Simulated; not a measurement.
## HC–O–Si⁺, triplet: the ladder up to UCCSDT(Q)

Geometry: that of the HC–O–Si, doublet, kept fixed.

| atom | x (Å) | y (Å) | z (Å) |
| --- | --- | --- | --- |
| C | 0.0000 | -0.1613 | 1.7769 |
| O | 0.0000 | 0.0328 | 0.5043 |
| Si | 0.0000 | 0.0197 | -1.1276 |
| H | 0.0000 | 0.8540 | 2.2417 |

Basis cc-pVDZ. Correlated methods freeze the noble-gas cores, which leaves 14 electrons in 44 orbitals. R marks a restricted (for open shells ROHF) determinant, U an unrestricted one. Active spaces: frontier = (10e, 10o) about the gap.

Full CI isn't at hand for all of this; UCCSDT(Q) serves as the reference, and is uncertain by the last step of the cluster series or more. The frozen core follows each run's orbitals, which can shift R against U totals by a few meV.

For open shells CISD is restricted-active-space CI with the open shells as a complete middle space.

The UHF ⟨S²⟩ is 2.031, the T1 diagnostic (RCCSD) is 0.0547 and the largest doubles amplitude (RCCSD) is 0.091. The T1 diagnostic (UCCSD) is 0.0404.

| level | E − E(UCCSDT(Q)) (kJ/mol) | share of correlation (%) | wall time |
| --- | --- | --- | --- |
| RHF | 1000.4 | 0.00 | – |
| UHF | 985.8 | 1.46 | – |
| RMP2 | 124.7 | 87.53 | – |
| UMP2 | 119.0 | 88.10 | – |
| CISD | 144.2 | 85.59 | 14 s |
| RCCSD | 43.8 | 95.62 | – |
| UCCSD | 43.2 | 95.69 | – |
| RCCSD(T) | 8.8 | 99.12 | 6.5 s |
| UCCSD(T) | 8.7 | 99.13 | 6.5 s |
| BCCD(T) | 7.7 | 99.23 | 7 s |
| RCCSDT | 3.9 | 99.61 | – |
| UCCSDT | 4.0 | 99.60 | – |
| RCCSDT(Q) | 1.3 | 99.87 | 86 s |

The correlation energy at UCCSDT(Q), counted from RHF, is -10.369 eV. That run took 77 s on 1 thread of Intel Xeon Platinum 8259CL, shared host.

Run but not shown, since their state, orbitals or frozen core can't be matched to the reference's or they repeat it: CASSCF (frontier space), NEVPT2 (frontier space).

Times hold each run's SCF and search for its determinant on a shared host, so for small cases they say little of a method's own cost; they ran on 1 thread of Intel Xeon Platinum 8259CL.
